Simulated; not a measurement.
Cubic perovskite KNbO₃ (cubic high-temperature phase), treated with dielectric-dependent PBE hybrid (plane waves, PAW).

Input:

Input:
```yaml
crystal:
  lattice:
    - [4.02, 0.0, 0.0]
    - [0.0, 4.02, 0.0]
    - [0.0, 0.0, 4.02]
  atoms:
    - { symbol: K, position: [0.0, 0.0, 0.0] }
    - { symbol: Nb, position: [0.5, 0.5, 0.5] }
    - { symbol: O, position: [0.5, 0.0, 0.5] }
    - { symbol: O, position: [0.0, 0.5, 0.5] }
    - { symbol: O, position: [0.5, 0.5, 0.0] }
basis:
  ecutwfc: 460
  ecutrho_ratio: 4
  xc_grid: 2
kpoints:
  mp_grid: { grid: [6, 6, 6] }
hamiltonian:
  xc:
    exchange: pbe
    correlation: pbe
    exx: { coeff: inverse_dielectric }
  dispersion: none
  pseudopotentials: { kind: paw }
scf:
  occupations: { method: fermi_dirac, width: 0.01 }
  convergence: { dr2_threshold: 0.0000000005 }
output:
  forces: true
  stress: true
  eigenvalues: true
```

**Question.** How many irreducible k-points, plane waves at Γ does the program set up, and what pressure does the run end with?

**Answer.** 20 irreducible k-points, 1419 plane waves at Γ; P = -3.24 GPa, so the cell is stretched on average and its volume would shrink at this level.

The run printed, among other lines:

```
WARN output.stress: scf.exx.energy_threshold = 1e-6 eV is looser than the 5e-8 eV advised for a stress under a hybrid functional (1e-8 eV for each atom of the …
Crystal: 5 atoms, lattice volume = 64.965 Å³
Basis set: ecut = 460 eV, 1419 PW (Γ), exchange–correlation on 60×60×60 points (8 copies of the dense FFT grid, shifted against one another)
Bands: 25, of which v1, the nominal top of the filled ones, is band 20 counted from 1 (19 counted from 0)
Symmetry: 48 space group operations
Space group: Pm-3m (ITA 221), of the structure as read, at distance tolerance 4.0e-5 Å
k-points: 20 of 216
SCF iter   1: F=—  HF=-7797.539188 eV  |F-HF|=—  |Δ(HF+E_count)|=         —  Δρ=1.51e-3  dr2=5.47e-4
SCF iter   2: F=—  HF=-7797.540377 eV  |F-HF|=—  |Δ(HF+E_count)|=   1.19e-3  Δρ=1.00e-3  dr2=4.56e-4
  ...
Crystal: 5 atoms, lattice volume = 64.965 Å³
Initial density: handed on by an earlier stage of this run
Functional: x = 0.8446792027701387 pbe(κ = 0.804, μ = 0.2195149727645171) + 0.15532079722986125 exact, c = pbe(β = 0.06672455060314922)
Crystal: 5 atoms, lattice volume = 64.965 Å³
SCF iter   4: F=—  HF=-7799.005520 eV  |F-HF|=—  |Δ(HF+E_count)|=   7.95e-8  Δρ=4.46e-6  dr2=1.17e-8
SCF iter   5: F=-7799.005520 eV  HF=-7799.005520 eV  |F-HF|=2.02e-10  |Δ(HF+E_count)|=   2.90e-9  Δρ=7.40e-7  dr2=2.80e-10
SCF 3 converged in 5 iterations: F = -7799.005520 eV  dr2 = 2.80e-10
Free energy (F): -7799.005520 eV
Internal energy: -7799.005520 eV  (E = F + TS)
E sigma→0 (E₀):  -7799.005520 eV
Fermi energy:    8.697171 eV
--- Forces (eV/Å), atoms counted from 1 ---
  atom   1  K      0.00000000    -0.00000000    -0.00000000
  atom   2  Nb     0.00000000     0.00000000    -0.00000000
  atom   3  O      0.00000000    -0.00000000    -0.00000000
  atom   4  O      0.00000000    -0.00000000     0.00000000
  atom   5  O      0.00000000    -0.00000000    -0.00000000
--- Stress (GPa, compression-positive) ---
       -3.235214      -0.000000       0.000000
        0.000000      -3.235214       0.000000
       -0.000000       0.000000      -3.235214
  P = ⅓ Tr σ = -3.2352 GPa (-32.352 kbar)
```

The PAW data were made under PBE.

Note: held by symmetry at 0 K, a high-temperature phase can be a saddle point. Note: cell and atoms aren't relaxed at this level (pressure -3.2 GPa).

The program is a code for electronic structure.
